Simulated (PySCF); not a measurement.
PySCF input (M06-2X/def2-TZVPD):

```python
from pyscf import gto, scf, dft

mol = gto.M(
    atom='''
    C    -0.00000000   -0.00000000   -0.16050164
    H     0.00000000    0.00000000    0.96300985
    ''',
    basis='def2-tzvpd',
    charge=1,
    spin=0,
    verbose=4,
)

mf = dft.RKS(mol, xc='m062x').density_fit(auxbasis='def2-universal-jkfit')
mf.grids.level = 4
mf.conv_tol = 1e-9
mf.max_cycle = 100
mf.max_memory = 1500
mf.kernel()
if not mf.converged:
    mf = mf.newton()
    mf.kernel(mf.make_rdm1())
mf.analyze()
```

End of the output:

```
Extra cycle  E= -38.080450285009  delta_E= -2.04e-12  |g|= 5.39e-07  |ddm|= 5.97e-06
converged SCF energy = -38.080450285009
**** SCF Summaries ****
Total Energy =                         -38.080450285008958
Nuclear Repulsion Energy =               2.826017618671617
One-electron Energy =                  -53.588233984221809
Two-electron Energy =                   12.681766080541239
Two-electron Coulomb Energy =           17.965643096620081
DFT Exchange-Correlation Energy =       -5.283877016078842
HOMO-LUMO gap [eV] =                     8.515389820228542
**** MO energy ****
MO #1   energy= -11.1588646196201  occ= 2
MO #2   energy= -1.13441141925127  occ= 2
MO #3   energy= -0.783322088769957 occ= 2
MO #4   energy= -0.470387282216191 occ= 0
MO #5   energy= -0.470387282216171 occ= 0
MO #6   energy= -0.188761514222019 occ= 0
MO #7   energy= -0.112137861923856 occ= 0
MO #8   energy= -0.064676718925875 occ= 0
MO #9   energy= -0.0646767189258284 occ= 0
MO #10  energy= -0.031955327598702 occ= 0
MO #11  energy= -0.018139616640468 occ= 0
MO #12  energy= -0.0181395598538695 occ= 0
MO #13  energy= 0.00151345952412957 occ= 0
MO #14  energy= 0.00151345952415246 occ= 0
MO #15  energy= 0.038657748983816  occ= 0
MO #16  energy= 0.143610616440194  occ= 0
MO #17  energy= 0.143610616440212  occ= 0
MO #18  energy= 0.156130165734636  occ= 0
MO #19  energy= 0.186041554591913  occ= 0
MO #20  energy= 0.447629167149074  occ= 0
MO #21  energy= 0.52294516849118   occ= 0
MO #22  energy= 0.522945168491185  occ= 0
MO #23  energy= 0.531632969929391  occ= 0
MO #24  energy= 0.531634219823803  occ= 0
MO #25  energy= 0.653960833003392  occ= 0
MO #26  energy= 1.0582152304768    occ= 0
MO #27  energy= 1.05821523047681   occ= 0
MO #28  energy= 1.14412222969377   occ= 0
MO #29  energy= 1.35066614540479   occ= 0
MO #30  energy= 1.59090445271275   occ= 0
MO #31  energy= 1.59090445271278   occ= 0
MO #32  energy= 1.93087523271526   occ= 0
MO #33  energy= 2.25355959609719   occ= 0
MO #34  energy= 2.25356452146331   occ= 0
MO #35  energy= 2.25538188240533   occ= 0
MO #36  energy= 2.25538188240534   occ= 0
MO #37  energy= 2.28164871122478   occ= 0
MO #38  energy= 2.63349108467538   occ= 0
MO #39  energy= 2.63349313652907   occ= 0
MO #40  energy= 2.6795270525612    occ= 0
MO #41  energy= 2.67952705256122   occ= 0
MO #42  energy= 2.74933755283929   occ= 0
MO #43  energy= 2.74933755283929   occ= 0
MO #44  energy= 3.04071164734114   occ= 0
MO #45  energy= 4.14706558036335   occ= 0
MO #46  energy= 21.2143758933601   occ= 0
 ** Mulliken pop on meta-lowdin orthogonal AOs  **
 ** Mulliken pop  **
pop of  0 C 1s            1.99995
pop of  0 C 2s            1.79468
pop of  0 C 3s            0.00801
pop of  0 C 4s            0.00032
pop of  0 C 5s            0.00003
pop of  0 C 6s            0.00003
pop of  0 C 2px           0.00000
pop of  0 C 2py           0.00000
pop of  0 C 2pz           1.43238
pop of  0 C 3px           0.00000
pop of  0 C 3py           0.00000
pop of  0 C 3pz           0.01212
pop of  0 C 4px           0.00000
pop of  0 C 4py           0.00000
pop of  0 C 4pz           0.00079
pop of  0 C 3dxy          0.00000
pop of  0 C 3dyz          0.00000
pop of  0 C 3dz^2         0.01378
pop of  0 C 3dxz          0.00000
pop of  0 C 3dx2-y2       0.00000
pop of  0 C 4dxy          0.00000
pop of  0 C 4dyz          0.00000
pop of  0 C 4dz^2         0.00009
pop of  0 C 4dxz          0.00000
pop of  0 C 4dx2-y2       0.00000
pop of  0 C 5dxy          0.00000
pop of  0 C 5dyz          0.00000
pop of  0 C 5dz^2         0.00025
pop of  0 C 5dxz          0.00000
pop of  0 C 5dx2-y2       0.00000
pop of  0 C 4f-3          0.00000
pop of  0 C 4f-2          0.00000
pop of  0 C 4f-1          0.00000
pop of  0 C 4f+0          0.00077
pop of  0 C 4f+1          0.00000
pop of  0 C 4f+2          0.00000
pop of  0 C 4f+3          0.00000
pop of  1 H 1s            0.70861
pop of  1 H 2s            0.01924
pop of  1 H 3s            0.00566
pop of  1 H 2px           0.00000
pop of  1 H 2py           0.00000
pop of  1 H 2pz           0.00285
pop of  1 H 3px           0.00000
pop of  1 H 3py           0.00000
pop of  1 H 3pz           0.00043
 ** Mulliken atomic charges  **
charge of    0C =      0.73680
charge of    1H =      0.26320

WARN: System has nonzero charge 1; the dipole moment is origin-dependent.
Location of origin: [0. 0. 0.]

Dipole moment(X, Y, Z, Debye): -0.00000,  0.00000,  1.45229
```
